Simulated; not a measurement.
Structure relaxation of FeRe3

Computed with an electronic-structure code, DFT PBE, scalar-relativistic, plane waves, PAW. Cutoff 420 eV, Γ-centred k mesh, Gaussian smearing, collinear spin, first started from parallel moments.

The start puts FeRe3 on the Cu3Au (L1_2) structure type (Pm-3m, No. 221), with Fe in place of Au, Re in place of Cu, at a guessed volume.

```
Fe Re
1.0
     3.80572    0.00000    0.00000
     0.00000    3.80572    0.00000
     0.00000    0.00000    3.80572
Fe Re
1 3
Direct
  0.00000 0.00000 0.00000
  0.00000 0.50000 0.50000
  0.50000 0.00000 0.50000
  0.50000 0.50000 0.00000
```

Cell and atoms relax at zero pressure; the relaxation can't lower the symmetry of the start. After a coarse first stage the cell is made exact in the group found at 0.06 Å.

Energies over the elements count from the elements' standard structures at the same level, with no empirical corrections.

Describe the relaxed structure.

It keeps Pm-3m (No. 221). The result has the Cu3Au (L1_2) structure. Conventional cell: a = 3.826 Å. Around Fe lie 12 Re at 2.71 Å; Re has 4 Fe at 2.71 Å and 8 Re at 2.71 Å.

```cif
data_structure
_symmetry_space_group_name_H-M 'Pm-3m'
_symmetry_Int_Tables_number 221
_cell_length_a 3.8264
_cell_length_b 3.8264
_cell_length_c 3.8264
_cell_angle_alpha 90.000
_cell_angle_beta 90.000
_cell_angle_gamma 90.000
_cell_volume 56.03
loop_
_atom_site_label
_atom_site_type_symbol
_atom_site_symmetry_multiplicity
_atom_site_Wyckoff_symbol
_atom_site_fract_x
_atom_site_fract_y
_atom_site_fract_z
_atom_site_occupancy
Fe1 Fe 1 a 0.00000 0.00000 0.00000 1
Re1 Re 3 c 0.00000 0.50000 0.50000 1
```

What are its volume, energy, gap and moment?

The volume per atom is 14.01 Å³ and the density is 18.21 g/cm³. The energy over the elements is 0.06 eV/atom. The gap on the 12×12×12 mesh is 0 eV (a metal), the net moment per atom is 0.33 μB and the largest site moment is 1.56 μB.

The final run used a 12×12×12 mesh on its 4-atom cell and 0.10 eV smearing. For metals, differences of a few meV/atom aren't resolved. Spin–orbit coupling is left out. Symmetry constrained the relaxation, so the result can be a saddle point.

Cost: 3 runs of about 1.1 core-minutes in all, on Intel Xeon 6975P-C (Granite Rapids) (shared hosts).